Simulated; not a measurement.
**Cu: one input, then a changed one**

The cell was built from the fcc type and relaxed in the same program; it needn't be a known or the stable phase. The listed cell was then made from it by scaling, straining or moving an atom.

First run: DFT, PBE, all-electron LAPW, scalar-relativistic.

Command: `dft run input.yaml --threads 1 --pin off --max-ram 2048MiB --backend cpu --events-out ev --progress --plain --runs-dir out` The run took 16 s on 1 thread of AMD EPYC 7R43 64-Core Processor (Zen 3), on a shared host, peak memory 0.44 GiB.

```yaml
crystal:
  lattice:
    - [0.0, 1.8387671158, 1.8387671158]
    - [1.8387671158, 0.0, 1.8387671158]
    - [1.8387671158, 1.8387671158, 0.0]
  atoms:
    - { symbol: Cu, position: [0.0, 0.0, 0.0] }
kpoints:
  mp_grid: { grid: [20, 20, 20] }
scf:
  occupations: { method: fermi_dirac, width: 0.03 }
hamiltonian:
  xc: pbe
  pseudopotentials: { kind: all_electron, lapw: { basis_error: 0.0005 } }
output:
  forces: true
  stress: true
  eigenvalues: true
```

Result: converged; pressure -5.02 GPa; 7 SCF iterations.

The input is then changed:

```diff
@@ -7,5 +7,5 @@
     - { symbol: Cu, position: [0.0, 0.0, 0.0] }
 kpoints:
-  mp_grid: { grid: [20, 20, 20] }
+  mp_grid: { grid: [10, 10, 10] }
 scf:
   occupations: { method: fermi_dirac, width: 0.03 }
@@ -17,3 +17,5 @@
   stress: true
   eigenvalues: true
+basis:
+  xc_grid: 3
```

(1) Predict the outcome of the changed run.

Answers

(1) It converged; energy at zero smearing +14.7 meV/atom from the first run; pressure -4.83 GPa; 7 SCF iterations.
